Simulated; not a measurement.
Input:

Input:
```yaml
crystal:
  periodic: [false, false, false]
  atoms:
    - {symbol: C, position_ang: [0.00338377, 0.10886783, 0.55856994]}
    - {symbol: C, position_ang: [-0.00493192, 1.40362732, -0.22443988]}
    - {symbol: C, position_ang: [0.00154860, -1.23332597, -0.22868881]}
    - {symbol: H, position_ang: [-0.86721713, 0.06866735, 1.23737251]}
    - {symbol: H, position_ang: [0.88297494, 0.07298702, 1.22592807]}
    - {symbol: H, position_ang: [0.00802955, -2.13036317, 0.42385519]}
    - {symbol: H, position_ang: [0.88047196, 1.44474346, -0.88717900]}
    - {symbol: H, position_ang: [-0.89911906, 1.44035123, -0.87554232]}
    - {symbol: H, position_ang: [-0.88326491, -1.28787415, -0.87278214]}
    - {symbol: H, position_ang: [0.87812193, -1.28352684, -0.88429978]}
basis:
  gaussian:
    orbitals: aug-cc-pVDZ
total_charge: -1
magnetization: {spin_polarized: false}
correlation: {method: ccsd_t, electrons: outside_noble_gas}
```

Q: Which total energy does the run end on?

A: -118.13009 Eh (CCSD(T)/aug-cc-pVDZ). The basis has 132 functions. The run takes very roughly 28 core-seconds.

It need not be the lowest isomer of its formula. Whether it binds its extra electron was not tested at this geometry.
